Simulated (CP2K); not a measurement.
**C4H9Cl (1-chlorobutane) at SVWN5/6-31G(d) (spherical functions)**

What is the energy change on altering one bond length of C4H9Cl (1-chlorobutane) at SVWN5/6-31G* (spherical functions)? 

The calculation is run with CP2K 2026.2.

## Step 1: The structure to begin with

C4H9Cl: 14 atoms, total charge 0, spin state singlet. As SMILES, `CCCCCl`. Geometry: relaxed at PBE0-D4/def2-TZVP. This is one conformer, not always the lowest.

Bond lengths: C1–C2 1.518 Å, C2–C3 1.519 Å, C3–C4 1.510 Å, C4–Cl5 1.790 Å, C1–H6 1.094 Å, C1–H7 1.093 Å, C1–H8 1.092 Å, C2–H9 1.094 Å, C2–H10 1.096 Å, C3–H11 1.095 Å, C3–H12 1.098 Å, C4–H13 1.091 Å, C4–H14 1.089 Å. Some angles: C1–C2–C3 112.5°, C2–C3–C4 114.4°, C3–C4–Cl5 112.2°, C1–C2–H9 109.9°, C1–C2–H10 109.8°, C3–C2–H9 109.1°, C3–C2–H10 109.1°, C2–C1–H6 111.4°, C2–C1–H7 111.1°, C2–C1–H8 111.4°.

## Step 2: A single-point energy at SVWN5/6-31G(d) (spherical functions)

The input, run.inp:

```
&GLOBAL
  PROJECT run
  RUN_TYPE ENERGY
  PRINT_LEVEL MEDIUM
&END GLOBAL

&FORCE_EVAL
  METHOD Quickstep
  &DFT
    BASIS_SET_FILE_NAME ./6_31gs.basis
    POTENTIAL_FILE_NAME POTENTIAL
    &QS
      METHOD GAPW
      EPS_DEFAULT 1.0E-10
    &END QS
    &MGRID
      CUTOFF 280
      REL_CUTOFF 50
      NGRIDS 4
    &END MGRID
    &POISSON
      PERIODIC NONE
      POISSON_SOLVER MULTIPOLE
    &END POISSON
    &SCF
      SCF_GUESS ATOMIC
      EPS_SCF 1.0E-06
      MAX_SCF 50
      &OT
        MINIMIZER CG
        PRECONDITIONER FULL_SINGLE_INVERSE
      &END OT
      &OUTER_SCF
        EPS_SCF 1.0E-06
        MAX_SCF 5
      &END OUTER_SCF
    &END SCF
    &XC
      &XC_FUNCTIONAL
        &LDA_X
        &END LDA_X
        &LDA_C_VWN
        &END LDA_C_VWN
      &END XC_FUNCTIONAL
    &END XC
    &PRINT
      &MOMENTS
        PERIODIC F
        REFERENCE COM
        MAX_MOMENT 1
      &END MOMENTS
      &MO_CUBES
        NLUMO 5
        NHOMO -1
        WRITE_CUBE F
      &END MO_CUBES
      &LOWDIN ON
      &END LOWDIN
      &HIRSHFELD OFF
      &END HIRSHFELD
      &MO_MOLDEN ON
        NDIGITS 8
        NLUMO 5
      &END MO_MOLDEN
    &END PRINT
  &END DFT
  &SUBSYS
    &CELL
      ABC 11.7 9.9 10.5
      PERIODIC NONE
    &END CELL
    &COORD
      C      4.344400     5.785100     6.217700
      C      5.249700     5.434100     5.050400
      C      6.422000     4.562100     5.465700
      C      7.342600     4.174100     4.332800
      Cl     8.192000     5.587100     3.635600
      H      3.929000     4.886900     6.683700
      H      4.892500     6.332900     6.989200
      H      3.508000     6.410700     5.899100
      H      5.630500     6.348700     4.586900
      H      4.673100     4.914400     4.276100
      H      7.004300     5.062200     6.246700
      H      6.046400     3.629600     5.906800
      H      6.794400     3.712000     3.510800
      H      8.121300     3.489300     4.665700
    &END COORD
    &KIND C
      BASIS_SET 6-31Gs
      POTENTIAL ALL
      LEBEDEV_GRID 194
      RADIAL_GRID 100
    &END KIND
    &KIND Cl
      BASIS_SET 6-31Gs
      POTENTIAL ALL
      LEBEDEV_GRID 194
      RADIAL_GRID 100
    &END KIND
    &KIND H
      BASIS_SET 6-31Gs
      POTENTIAL ALL
      LEBEDEV_GRID 194
      RADIAL_GRID 100
    &END KIND
  &END SUBSYS
&END FORCE_EVAL
```

Command:

```
$ OMP_NUM_THREADS=1 cp2k.psmp -i run.inp -o run.out
```

Log:

```text
CP2K| version string:                                       CP2K version 2026.2
[...]
 GLOBAL| Method name                                                        CP2K
[...]
 GLOBAL| Run type                                                         ENERGY
[...]
 DFT| Spin restricted Kohn-Sham (RKS) calculation                            RKS
 DFT| Multiplicity                                                             1
[...]
 DFT| Charge                                                                   0
[...]
 FUNCTIONAL| LDA_X:
[...]
 FUNCTIONAL| LDA_C_VWN:
[...]
 QS| Method:                                                                GAPW
[...]
 QS| Density cutoff [a.u.]:                                                140.0
[...]
 QS| Relative density cutoff [a.u.]:                                        25.0
[...]
                             - Atoms:                                         14
[...]
                             - Spherical basis functions:                     92
[...]
 Number of electrons:                                                         50
[...]
     1 OT CG       0.80E-01    0.5     0.85281029      -594.7100327211 -5.95E+02
[...]
    30 OT CG       0.21E-02    0.6     0.00000085      -615.0228806318 -8.64E-12
  *** SCF run converged in    30 steps ***
[...]
  Overlap energy of the core charge distribution:               0.00000746604183
  Self energy of the core charge distribution:               -327.98767850273862
  Core Hamiltonian energy:                                   -290.20735568455819
  Hartree energy:                                              98.54839640591638
  Exchange-correlation energy:                                -14.18151714486822
[...]
                     Mulliken Population Analysis
 #  Atom  Element  Kind  Atomic population                           Net charge
       1     C        1          6.532301                             -0.532301
       2     C        1          6.299580                             -0.299580
       3     C        1          6.306037                             -0.306037
       4     C        1          6.445525                             -0.445525
       5     Cl       2         17.072545                             -0.072545
       6     H        3          0.829783                              0.170217
       7     H        3          0.824785                              0.175215
       8     H        3          0.821639                              0.178361
       9     H        3          0.816358                              0.183642
      10     H        3          0.840166                              0.159834
      11     H        3          0.818196                              0.181804
      12     H        3          0.828202                              0.171798
[...]
  Dipole moment [Debye]
    X= -0.1213799E+01 Y= -0.1444744E+01 Z=  0.9782477E+00  Total=      2.1254561
[...]
 HOMO - LUMO gap [eV] :    6.768777
 ENERGY| Total FORCE_EVAL ( QS ) energy [hartree]           -615.022880631776275
[...]
```

It took 2.8 min on 1 thread of Arm Neoverse V2, shared host; peak memory 0.58 GiB.

## Step 3: The distorted shape

The input, mol.inp:

```
&GLOBAL
    PROJECT mol
    RUN_TYPE ENERGY
    PRINT_LEVEL MEDIUM
&END GLOBAL

&FORCE_EVAL
    METHOD QUICKSTEP
    &DFT
        BASIS_SET_FILE_NAME ./6_31gs.basis
        POTENTIAL_FILE_NAME POTENTIAL
        # Quickstep
        &QS
            METHOD GAPW
            EPS_DEFAULT 1.0E-10
        &END QS
        &MGRID
            CUTOFF 280
            REL_CUTOFF 50
            NGRIDS 4
        &END MGRID
        &POISSON
            PERIODIC NONE
            POISSON_SOLVER MULTIPOLE
        &END POISSON
        &SCF
            SCF_GUESS ATOMIC
            EPS_SCF 1.0E-07
            MAX_SCF 100
            ADDED_MOS 5
            &DIAGONALIZATION
                ALGORITHM STANDARD
            &END DIAGONALIZATION
            &MIXING
                METHOD DIRECT_P_MIXING
                ALPHA 0.4
            &END MIXING
        &END SCF
        # functional
        &XC
            &XC_FUNCTIONAL
                &LDA_X
                &END LDA_X
                &LDA_C_VWN
                &END LDA_C_VWN
            &END XC_FUNCTIONAL
        &END XC
        # extra output
        &PRINT
            &MOMENTS
                PERIODIC F
                REFERENCE COM
                MAX_MOMENT 1
            &END MOMENTS
            &MO ON
                ENERGIES T
                OCCUPATION_NUMBERS T
                NDIGITS 6
                &EACH
                    QS_SCF 0
                &END EACH
                ADD_LAST NUMERIC
            &END MO
            &LOWDIN ON
            &END LOWDIN
            &HIRSHFELD OFF
            &END HIRSHFELD
        &END PRINT
    &END DFT
    # structure
    &SUBSYS
        &CELL
            ABC 11.7 9.9 10.5
            PERIODIC NONE
        &END CELL
        &COORD
            C     -1.399775     1.028971     0.832294
            C     -0.494475     0.677971    -0.335006
            C      0.677825    -0.194029     0.080294
            C      1.598425    -0.582029    -1.052606
            Cl     2.447825     0.830971    -1.749806
            H     -1.939800    -0.138700     1.438100
            H     -0.851675     1.576771     1.603794
            H     -2.236175     1.654571     0.513694
            H     -0.113675     1.592571    -0.798506
            H     -1.071075     0.158271    -1.109306
            H      1.260125     0.306071     0.861294
            H      0.302225    -1.126529     0.521394
            H      1.050225    -1.044129    -1.874606
            H      2.377125    -1.266829    -0.719706
        &END COORD
        &TOPOLOGY
            &CENTER_COORDINATES
            &END CENTER_COORDINATES
        &END TOPOLOGY
        &KIND C
            BASIS_SET 6-31Gs
            POTENTIAL ALL
            LEBEDEV_GRID 194
            RADIAL_GRID 100
        &END KIND
        &KIND Cl
            BASIS_SET 6-31Gs
            POTENTIAL ALL
            LEBEDEV_GRID 194
            RADIAL_GRID 100
        &END KIND
        &KIND H
            BASIS_SET 6-31Gs
            POTENTIAL ALL
            LEBEDEV_GRID 194
            RADIAL_GRID 100
        &END KIND
    &END SUBSYS
&END FORCE_EVAL
```

Command:

```
$ OMP_NUM_THREADS=1 cp2k.psmp -i mol.inp -o mol.out
```

Log, shortened:

```text
CP2K| version string:                                       CP2K version 2026.2
[...]
 GLOBAL| Method name                                                        CP2K
[...]
 GLOBAL| Run type                                                         ENERGY
[...]
 DFT| Spin restricted Kohn-Sham (RKS) calculation                            RKS
 DFT| Multiplicity                                                             1
[...]
 DFT| Charge                                                                   0
[...]
 FUNCTIONAL| LDA_X:
[...]
 FUNCTIONAL| LDA_C_VWN:
[...]
 QS| Method:                                                                GAPW
[...]
 QS| Density cutoff [a.u.]:                                                140.0
[...]
 QS| Relative density cutoff [a.u.]:                                        25.0
[...]
                             - Atoms:                                         14
[...]
                             - Spherical basis functions:                     92
[...]
 Number of electrons:                                                         50
[...]
     1 P_Mix/Diag. 0.40E+00    0.5     0.45511806      -615.5645850990 -6.16E+02
[...]
    15 DIIS/Diag.  0.15E-06    0.6     0.00000008      -614.9901585287 -2.27E-13
  *** SCF run converged in    15 steps ***
[...]
  Overlap energy of the core charge distribution:               0.00000667142576
  Self energy of the core charge distribution:               -327.98767850273862
  Core Hamiltonian energy:                                   -290.43535999802333
  Hartree energy:                                              98.74622381260029
  Exchange-correlation energy:                                -14.09680733035821
[...]
                     Mulliken Population Analysis
 #  Atom  Element  Kind  Atomic population                           Net charge
       1     C        1          6.466024                             -0.466024
       2     C        1          6.296620                             -0.296620
       3     C        1          6.303237                             -0.303237
       4     C        1          6.446759                             -0.446759
       5     Cl       2         17.072770                             -0.072770
[...]
  Dipole moment [Debye]
    X= -0.1043319E+01 Y= -0.1231401E+01 Z=  0.7927354E+00  Total=      1.7981364
 ENERGY| Total FORCE_EVAL ( QS ) energy [hartree]           -614.990158528697179
[...]
```

Run time: 8.7 s. Hardware: 1 thread of Arm Neoverse V2, shared host; peak memory 0.58 GiB.

## Step 4: Summary of results

At SVWN5/6-31G* (spherical functions):

```
                                                         quantity          value
                                        first shape: total energy  -615.02288 Eh
                                       first shape: dipole moment         2.13 D
                                         first shape: HOMO energy       -6.74 eV
                                         first shape: LUMO energy        0.02 eV
                                       first shape: HOMO–LUMO gap        6.77 eV
                                    distorted shape: total energy  -614.99016 Eh
                                   distorted shape: dipole moment         1.80 D
                                     distorted shape: HOMO energy       -6.76 eV
                                     distorted shape: LUMO energy        0.00 eV
                                   distorted shape: HOMO–LUMO gap        6.76 eV
energy change with the C1–H6 bond stretched from 1.094 to 1.422 Å       0.890 eV
```

In words: With the C1–H6 bond stretched from 1.094 to 1.422 Å the energy rises by 0.89 eV (85.9 kJ/mol). The first shape isn't relaxed at this level, so the change isn't measured from a minimum.
